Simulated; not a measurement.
Saddle point of CH$_{5}$NOS, singlet (CH₂OS ([O][CH][SH]) + NH₃ → CH₂OS ([OH][CH][S]) + NH₃; bonds formed: H1–N7, O5–H6; bonds broken: H1–S2, H6–N7), PBE0-D4/def2-TZVP structure:

```
9
angstrom
H 0.0294 -0.8886 -0.4097
S 0.5250 -0.0266 -1.7474
C 0.4001 1.4251 -0.8234
H 0.6686 2.3311 -1.3941
O 0.0589 1.5409 0.3468
H -0.3346 -0.1166 1.0669
N -0.3539 -1.1103 0.7811
H -1.2890 -1.4932 0.8506
H 0.2954 -1.6616 1.3292
```

Energies are electronic, without zero-point energy. Barriers and step energies count from the start structure reached by relaxing down the imaginary mode; all methods use the PBE0-D4 structures, on which another method's saddle can fall below an end. Computed with an electronic-structure code (basis: def2-TZVPP, with def2-QZVPP for the basis limit); correlated methods freeze the cores. B3LYP uses VWN-RPA correlation. Extrapolation: Hartree–Fock as exp(−7.88 √X), correlation as X^−2.97.

| method | barrier (eV) | step energy (eV) |
| --- | --- | --- |
| SPW92 | -0.149 | -0.307 |
| PBE-D4 | 0.061 | -0.157 |
| BLYP-D4 | 0.160 | -0.110 |
| r2SCAN-D4 | 0.088 | -0.173 |
| B97M-V | 0.228 | -0.129 |
| PBE0-D4 | 0.116 | -0.199 |
| B3LYP-D4 | 0.195 | -0.155 |
| r2SCAN0-D4 | 0.132 | -0.213 |
| BHLYP-D4 | 0.276 | -0.185 |
| CAM-B3LYP-D4 | ? | -0.185 |
| wB97X-V | ? | -0.156 |
| wB97M-V | 0.236 | -0.200 |
| B2PLYP | 0.220 | -0.176 |
| PBE-QIDH | ? | -0.225 |
| RPA on PBE | 0.294 | -0.175 |
| HF | 0.529 | -0.124 |
| MP2 | 0.197 | -0.215 |
| CCSD | 0.331 | -0.172 |
| CCSD(T) | 0.269 | -0.192 |

Q: Fill in the withheld barriers. (An estimate is asked for; the value comes from the calculation.)

A: By the calculation: PBE-QIDH 0.167; wB97X-V 0.243; CAM-B3LYP-D4 0.213 eV. Each is the energy of the saddle less that of the start structure, by the same method.

For comparison, the barrier by CCSD(T) at an estimated basis limit (MP2 extrapolated from triple and quadruple zeta, plus CCSD(T) − MP2 in triple zeta) is 0.233 eV.

T1 diagnostic: at most 0.017.

Labels in which every atom is bracketed show which atoms are joined, not bond orders.

For scale, one of the runs: CCSD(T)/def2-TZVPP, 205 basis functions (an equivalent command: `dft run in.yaml --threads 4`). Hardware: 4 CPU threads, shared host. Wall time 52 s; peak host memory 2.7 GiB.
